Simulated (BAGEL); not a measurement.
**doublet CHN+ at 6 levels**

We compute a comparison of 6 runs (UHF/STO-3G, ROHF/6-31G*, ROHF/cc-pVTZ, UHF/cc-pVTZ, CASPT2(9,9)/6-31G*, CASPT2(9,9)/cc-pVTZ) of doublet CHN+. 

The results are computed with BAGEL 1.2.2.

15 further runs of the same task are left out: 15 set aside as unsound or not needed.

### Step 1. The system as given

CHN+: 3 atoms, total charge +1, spin state doublet. As SMILES of the parent species, `C#N`. Geometry: relaxed at PBE0-D4/def2-TZVP. That shape belongs to the parent species and isn't relaxed for this state.

Bond lengths: C1–N2 1.146 Å, C1–H3 1.069 Å. Angles: N2–C1–H3 180.0°.

### Step 2. A single-point energy at UHF/STO-3G (density fitting with qzvpp-jkfit) (run 1)

job.json

```json
{ "bagel" : [

{
  "title" : "molecule",
  "basis" : "sto-3g",
  "df_basis" : "qzvpp-jkfit",
  "angstrom" : true,
  "geometry" : [
    { "atom" : "C", "xyz" : [   -0.005600,   -0.024400,   -0.005600 ] },
    { "atom" : "N", "xyz" : [    0.252000,    1.061000,    0.255200 ] },
    { "atom" : "H", "xyz" : [   -0.246400,   -1.036600,   -0.249500 ] }
  ]
},
{
  "title" : "uhf",
  "charge" : 1,
  "nopen" : 1
},
{
  "title" : "print",
  "file" : "orbitals.molden",
  "orbitals" : true
}

]}
```

The run is started by

```bash
$ BAGEL_NUM_THREADS=1 BAGEL job.json > job.out
```

What it wrote:

```text
* using 1 threads per process

  ===============================================================
  ===============================================================

  *** Geometry ***

  { "atom" : "C", "xyz" : [     -0.010582,     -0.046109,     -0.010582 ] },
  { "atom" : "N", "xyz" : [      0.476211,      2.004999,      0.482258 ] },
  { "atom" : "H", "xyz" : [     -0.465629,     -1.958890,     -0.471487 ] },

  Number of auxiliary basis functions:      170

  Since a DF basis is specified, we compute 2- and 3-index integrals:
    o Being stored without compression. Storage requirement is 0.000 GB

  Number of basis functions:       11
  Number of electrons      :       14

    * METHOD: MOLECULE                             0.02

  *** Open-shell HF ***

  === Nuclear Repulsion ===
    24.0441685740

      * DIIS with orbital gradients will be used.

  === UHF iteration (sto-3g) ===
      0        -91.19557862          0.07172227           0.00
      1        -91.23555506          0.03514430           0.00
      2        -91.24359570          0.01973842           0.00
      3        -91.24672174          0.00187670           0.00
      4        -91.24682398          0.00043215           0.00
      5        -91.24683295          0.00013673           0.00
[... 19 lines of this table left out ...]
     25        -91.24684639          0.00000002           0.00
     26        -91.24684639          0.00000000           0.00
    * SCF iteration converged.

    * S^2 (UHF) is 0.7527

    * Permanent dipole moment:
           (    0.280730,     1.180664,     0.284316) a.u.

    * METHOD: UHF                                  0.05

    * METHOD: PRINT                                0.00

  ===============================================================
```

It took 0.24 s on 1 thread of Arm Neoverse V2, shared host.

### Step 3. The energy at ROHF/6-31G(d) (density fitting with qzvpp-jkfit, spherical functions) (run 2)

calc.json

```json
{ "bagel" : [

{
  "title" : "molecule",
  "basis" : "6-31gs.json",
  "df_basis" : "qzvpp-jkfit",
  "angstrom" : true,
  "geometry" : [
    { "atom" : "C", "xyz" : [   -0.005600,   -0.024400,   -0.005600 ] },
    { "atom" : "N", "xyz" : [    0.252000,    1.061000,    0.255200 ] },
    { "atom" : "H", "xyz" : [   -0.246400,   -1.036600,   -0.249500 ] }
  ]
},
{
  "title" : "rohf",
  "charge" : 1,
  "nopen" : 1
},
{
  "title" : "print",
  "file" : "orbitals.molden",
  "orbitals" : true
}

]}
```

The basis set 6-31G* is read from a file made from the Basis Set Exchange's data (not shown).

The run is started by

```bash
$ BAGEL_NUM_THREADS=1 BAGEL calc.json > calc.out
```

What it wrote:

```text
* using 1 threads per process

  ===============================================================
  ===============================================================

  *** Geometry ***

  { "atom" : "C", "xyz" : [     -0.010582,     -0.046109,     -0.010582 ] },
  { "atom" : "N", "xyz" : [      0.476211,      2.004999,      0.482258 ] },
  { "atom" : "H", "xyz" : [     -0.465629,     -1.958890,     -0.471487 ] },

  Number of auxiliary basis functions:      170

  Since a DF basis is specified, we compute 2- and 3-index integrals:
    o Being stored without compression. Storage requirement is 0.001 GB

  Number of basis functions:       30
  Number of electrons      :       14

    * METHOD: MOLECULE                             0.02

  *** Open-shell HF ***

  === Nuclear Repulsion ===
    24.0441685740

      * DIIS with orbital gradients will be used.

  === ROHF iteration (6-31gs.json) ===
      0        -92.35779952          0.06139600           0.00
      1        -92.41273536          0.03078976           0.00
      2        -92.42329787          0.01826605           0.00
      3        -92.42926728          0.00189218           0.00
      4        -92.42937208          0.00040535           0.00
      5        -92.42938088          0.00018454           0.00
[... 10 lines of this table left out ...]
     16        -92.42938499          0.00000003           0.00
     17        -92.42938499          0.00000001           0.00
    * SCF iteration converged.

    * S^2 (ROHF) is 0.7500

    * Permanent dipole moment:
           (    0.309179,     1.302429,     0.313033) a.u.

    * METHOD: ROHF                                 0.08

    * METHOD: PRINT                                0.00

  ===============================================================
```

Run time: 0.26 s. Hardware: 1 thread of Arm Neoverse V2, shared host.

Run 3 isn't shown in full; the table further down has it.

### Step 4. A single-point energy at UHF/cc-pVTZ (density fitting with qzvpp-jkfit) (run 4)

input.json

```json
{ "bagel": [

{
  "title": "molecule",
  "basis": "cc-pvtz.json",
  "df_basis": "qzvpp-jkfit",
  "angstrom": true,
  "geometry": [
    { "atom": "C", "xyz": [      -0.005600,      -0.024400,      -0.005600 ] },
    { "atom": "N", "xyz": [       0.252000,       1.061000,       0.255200 ] },
    { "atom": "H", "xyz": [      -0.246400,      -1.036600,      -0.249500 ] }
  ]
},

{
  "title": "uhf",
  "charge": 1,
  "nopen": 1
},

{
  "title": "print",
  "file": "orbitals.molden",
  "orbitals": true
}

]}
```

The basis set cc-pVTZ is read from a file made from the Basis Set Exchange's data (not shown).

The run is started by

```bash
$ BAGEL_NUM_THREADS=1 BAGEL input.json > input.out
```

What it wrote:

```text
* using 1 threads per process

  ===============================================================
  ===============================================================

  *** Geometry ***

  { "atom" : "C", "xyz" : [     -0.010582,     -0.046109,     -0.010582 ] },
  { "atom" : "N", "xyz" : [      0.476211,      2.004999,      0.482258 ] },
  { "atom" : "H", "xyz" : [     -0.465629,     -1.958890,     -0.471487 ] },

  Number of auxiliary basis functions:      170

  Since a DF basis is specified, we compute 2- and 3-index integrals:
    o Being stored without compression. Storage requirement is 0.007 GB

  Number of basis functions:       74
  Number of electrons      :       14

    * METHOD: MOLECULE                             0.03

  *** Open-shell HF ***

  === Nuclear Repulsion ===
    24.0441685740

      * DIIS with orbital gradients will be used.

  === UHF iteration (cc-pvtz.json) ===
      0        -92.41248688          0.02977203           0.01
      1        -92.45962356          0.01187605           0.01
      2        -92.46485727          0.00647203           0.01
      3        -92.46692074          0.00119833           0.01
      4        -92.46705522          0.00029077           0.01
      5        -92.46707089          0.00017334           0.01
[... 15 lines of this table left out ...]
     21        -92.46710566          0.00000002           0.01
     22        -92.46710566          0.00000001           0.01
    * SCF iteration converged.

    * S^2 (UHF) is 0.7555

    * Permanent dipole moment:
           (    0.306896,     1.293273,     0.310702) a.u.

    * METHOD: UHF                                  0.33

    * METHOD: PRINT                                0.01

  ===============================================================
```

It took 0.55 s on 1 thread of Arm Neoverse V2, shared host.

Run 5 isn't shown in full; the table further down has it.

### Step 5. A single-point energy at CASPT2(9,9)/cc-pVTZ (density fitting with qzvpp-jkfit) (run 6)

caspt2.json

```json
{ "bagel": [

{
  "title": "molecule",
  "basis": "cc-pvtz.json",
  "df_basis": "qzvpp-jkfit",
  "angstrom": true,
  "geometry": [
    { "atom": "C", "xyz": [   -0.005600,   -0.024400,   -0.005600 ] },
    { "atom": "N", "xyz": [    0.252000,    1.061000,    0.255200 ] },
    { "atom": "H", "xyz": [   -0.246400,   -1.036600,   -0.249500 ] }
  ]
},
{
  "title": "hf",
  "charge": 2
},
{
  "title": "casscf",
  "nstate": 1,
  "nact": 9,
  "nclosed": 2,
  "charge": 1,
  "nspin": 1,
  "maxiter": 200,
  "natocc": true
},
{
  "title": "print",
  "file": "orbitals.molden",
  "orbitals": true
},
{
  "title": "smith",
  "method": "caspt2",
  "ms": true,
  "xms": true,
  "sssr": true,
  "shift": 0.0,
  "ncore": 2
}

]}
```

The basis set cc-pVTZ is read from a file made from the Basis Set Exchange's data (not shown).

The run is started by

```bash
$ BAGEL_NUM_THREADS=1 BAGEL caspt2.json > caspt2.out
```

What it wrote:

```text
* using 1 threads per process

  ===============================================================
  ===============================================================

  *** Geometry ***

  { "atom" : "C", "xyz" : [     -0.010582,     -0.046109,     -0.010582 ] },
  { "atom" : "N", "xyz" : [      0.476211,      2.004999,      0.482258 ] },
  { "atom" : "H", "xyz" : [     -0.465629,     -1.958890,     -0.471487 ] },

  Number of auxiliary basis functions:      170

[... 21 lines left out ...]
    * SCF iteration converged.
[... 1 line left out ...]
    * Permanent dipole moment:
[... 22 lines left out ...]
    * Second-order optimization converged. *
[... 11 lines left out ...]
     * ci vector, state   0, <S^2> = 0.7500
[... 19 lines left out ...]
    * Zeroth order energy : state  0       -9.7218269152

    * CASPT2 iteration is performed using redundant basis

      ---- iteration ----

        0    -0.16408152     0.00606283      0.23
        1    -0.16504161     0.00054235      0.23
        2    -0.16505640     0.00007371      0.23
        3    -0.16505655     0.00000708      0.23
        4    -0.16505656     0.00000098      0.23

      -------------------

    * CASPT2 energy : state  0      -92.7526119869
        reference weight              0.9605955098

    * METHOD: SMITH                                5.19

  ===============================================================
```

Wall time 9.9 s (1 thread of Arm Neoverse V2, shared host); peak memory 1.3 GiB.

### Step 6. The series

| run | level | iteration cap | active rule | energy (Eh) | ⟨S²⟩ | wall time |
| --- | --- | --- | --- | --- | --- | --- |
| 1 | UHF/STO-3G (density fitting with qzvpp-jkfit) | – | – | -91.246846 | 0.753 | 0.24 s |
| 2 | ROHF/6-31G* (density fitting with qzvpp-jkfit, spherical functions) | – | – | -92.429385 | 0.750 | 0.26 s |
| 3 | ROHF/cc-pVTZ (density fitting with qzvpp-jkfit) | – | – | -92.464236 | 0.750 | 0.51 s |
| 4 | UHF/cc-pVTZ (density fitting with qzvpp-jkfit) | – | – | -92.467106 | 0.755 | 0.55 s |
| 5 | CASPT2(9,9)/6-31G* (density fitting with qzvpp-jkfit, spherical functions) | 200 | valence | -92.665076 | – | 8.1 s |
| 6 | CASPT2(9,9)/cc-pVTZ (density fitting with qzvpp-jkfit) | 200 | valence | -92.752612 | – | 9.9 s |

### Step 7. Outcome

```
           quantity         value
run 6: total energy  -92.75261 Eh
```

In run 1 the basis is minimal, so the values are rough. All runs together took 20 s, the longest 9.9 s.
